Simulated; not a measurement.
We consider spinel ZnGa₂O₄, described by rVV10 (plane waves, PAW).

Numerical settings: plane-wave cutoff 500 eV, 6×6×6 k mesh, gaussian smearing 0.02 eV, scalar-relativistic PAW data made under PBE.

Cell (relaxed at this level):

Ga₂ZnO₄ has the cubic space group Fd-3m, origin choice 1 (No. 227), the spinel structure, Pearson symbol cF56. Cell: a = 8.4767 Å, b = 8.4767 Å, c = 8.4767 Å, α = 90.00°, β = 90.00°, γ = 90.00°. Zn on 8b is coordinated by 4 O at 2.004 Å (tetrahedral). Ga on 16c is coordinated by 6 O at 2.026 Å (octahedral). O on 32e has 1 Zn at 2.004 Å and 3 Ga at 2.026 Å. (Neighbours: up to the widest gap in distance over summed covalent radii, below 1.35, at either atom; cation-cation and far metal-metal contacts left out.)
(The calculation used a cell of 14 atoms; values per cell refer to that cell.)

Give the computed band gap.


- band gap: 2.12 eV (on the SCF k mesh)

Spin–orbit coupling is not included.

The program is a code for electronic structure.
